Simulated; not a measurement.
C4H8S, SMILES `C1CCSC1`, relaxed with RKS PBE-D4/def2-SVP in the Gaussian-basis code of the program from a rough embedded geometry. The force threshold is 0.03 eV/Å; the program also tests the step.

Charge 0, multiplicity 1.

Start:

```xyz
13

C    -1.018    0.230    0.048
C     0.156    0.558   -0.868
C     1.144   -0.585   -0.706
S     1.121   -1.031    1.070
C    -0.412   -0.085    1.405
H    -1.722    1.059    0.120
H    -1.547   -0.645   -0.335
H     0.618    1.495   -0.551
H    -0.155    0.658   -1.909
H     0.839   -1.465   -1.273
H     2.162   -0.316   -0.978
H    -1.057   -0.693    2.035
H    -0.131    0.821    1.941
```

| step | energy (eV) | largest force (eV/Å) | largest move (Å) |
| --- | --- | --- | --- |
| 1 | -15097.1632 | 0.663 | 0.000 |
| 2 | -15097.2302 | 0.212 | 0.036 |
| 3 | -15097.2368 | 0.042 | 0.014 |
| 4 | -15097.2369 | 0.031 | 0.003 |
| 5 | -15097.2370 | 0.002 | 0.002 |

End:

```xyz
13

C    -1.018    0.238    0.056
C     0.157    0.551   -0.877
C     1.160   -0.596   -0.709
S     1.139   -1.044    1.086
C    -0.411   -0.090    1.423
H    -1.738    1.080    0.126
H    -1.575   -0.644   -0.328
H     0.630    1.509   -0.573
H    -0.160    0.657   -1.935
H     0.864   -1.482   -1.309
H     2.190   -0.311   -0.999
H    -1.082   -0.702    2.057
H    -0.155    0.834    1.983
```

It took 7 s on 4 threads of an Arm Neoverse V2 on a shared host, with 0.16 GiB of host memory at the peak.
